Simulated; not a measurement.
# AlBH (doublet): from Hartree-Fock to the top rungs at scale of all distances = 1.507, 6-31G

Aim: climb from Hartree-Fock through coupled cluster and multireference methods for AlBH (doublet) at one geometry and basis, and see what each rung misses.

Computed with an electronic-structure code, Gaussian basis. Level: 6-31G, core rule «outside noble gas», up to 6 orbitals frozen.

Plan: UHF; CCSD(T) on ROHF; CCSD(T) on UHF; BCCD(T) on ROHF; CISD; CCSDT(Q) on ROHF; CCSDT(Q) on UHF; CISDTQ; CCSDTQ on ROHF; CCSDTQ on UHF; CASSCF and MRCISD+Q, 3 electrons in 3 orbitals; CASSCF and NEVPT2, 3 electrons in 3 orbitals; CASSCF and MRCISD+Q, 7 electrons in 9 orbitals; CASSCF and NEVPT2, 7 electrons in 9 orbitals; Full CI.

16 further runs of the same task are left out: 1 for a known fault of the program, 12 that didn't finish, 3 set aside as unsound or not needed.

## (1) What is computed

The geometry derives from a PBE0/def2-TZVP stationary point (not a proven minimum). All distances are scaled together.

3 atoms, charge 0, spin multiplicity 2.

Atoms are counted from 1 here; the program's logs count them from 0.

No contacts short enough for the rule that draws bonds.

## (2) UHF

File in.yaml:

```yaml
crystal:
  periodic: [false, false, false]
  atoms:
    - {symbol: B, position_ang: [0.000000, -0.209170, 2.284495]}
    - {symbol: Al, position_ang: [0.000000, 0.145887, -0.824822]}
    - {symbol: H, position_ang: [0.000000, -1.661715, -2.423476]}
basis:
  gaussian: {orbitals: 6-31G}
magnetization: {spin_polarized: true, initial_magnetization: 1}
hamiltonian: {xc: hf}
output: {orbitals: {seedname: orbitals}}
```

The run is started by

```
> dft run in.yaml --threads 1 --pin off --events-out ev --progress --plain --max-ram 2393MiB
```

Further steps of the session: CCSD(T) on ROHF; CCSD(T) on UHF; BCCD(T) on ROHF; CISD; CCSDT(Q) on ROHF; CCSDT(Q) on UHF; CISDTQ; CCSDTQ on ROHF; CCSDTQ on UHF; CASSCF and MRCISD+Q, 3 electrons in 3 orbitals; CASSCF and NEVPT2, 3 electrons in 3 orbitals; CASSCF and MRCISD+Q, 7 electrons in 9 orbitals; CASSCF and NEVPT2, 7 electrons in 9 orbitals; Full CI.

Before running them: what should the planned runs give, taken together? Wanted: FCI below the RHF energy; RMP2 from FCI; UMP2 from FCI; RCCSD from FCI; RCCSD(T) from FCI; UCCSD(T) from FCI; RCCSDT(Q) from FCI; UCCSDT(Q) from FCI; NEVPT2 pair from FCI.

**Answer**, as computed:

```
                         quantity                                                                                             value
         FCI below the RHF energy                                                                                        -2.9989 eV
                    RMP2 from FCI                                                                                   +30.23 kcal/mol
                    UMP2 from FCI                                                                                   +32.99 kcal/mol
                   RCCSD from FCI                                                                                    +2.47 kcal/mol
                RCCSD(T) from FCI                                                                                    +1.19 kcal/mol
                UCCSD(T) from FCI                                                                                    +1.27 kcal/mol
               RCCSDT(Q) from FCI                                                                                    +0.06 kcal/mol
               UCCSDT(Q) from FCI                                                                                    +0.05 kcal/mol
             NEVPT2 pair from FCI                                                                                   +23.33 kcal/mol
           MRCISD+Q pair from FCI                                                                                    -1.33 kcal/mol
          NEVPT2 valence from FCI                                                                                    +4.34 kcal/mol
levels within 1 kcal/mol (43 meV)  RCCSDT, UCCSDT, CISDTQ, RCCSDT(Q), UCCSDT(Q), RCCSDTQ, UCCSDTQ, MRCISD valence, MRCISD+Q valence
                    T1 diagnostic                                                                                             0.056
   effectively unpaired electrons                                                                                              1.29
```

In words: RCCSD(T) misses by +1.19 kcal/mol, 1.7 % of the correlation energy. MRCISD+Q pair falls below full CI: the +Q correction isn't variational, and the cores differ from full CI's. The occupations show some static correlation. Of the multireference levels listed MRCISD+Q valence comes nearest in total energy (+0.22 kcal/mol), which doesn't show that its space is the better one. These misses are within one basis, not against nature; the frozen cores of restricted and unrestricted runs differ, which can shift their rows.

Timing: 15 timed runs behind this (inputs of 3 atoms) took 0.6 to 45 s of wall time each (median 4.6 s), on one thread of Arm Neoverse V1. Of these: BCCD(T)/6-31G, 2.2 s; CCSD(T)/6-31G (2 runs), 2.4 to 4.6 s each; CCSDT(Q)/6-31G (2 runs), 4.8 to 7 s each; CCSDTQ/6-31G (2 runs), 34 to 45 s each. The times give a sense of scale, and aren't a controlled comparison. The hosts were shared, so the times are rough. The program was a development build.
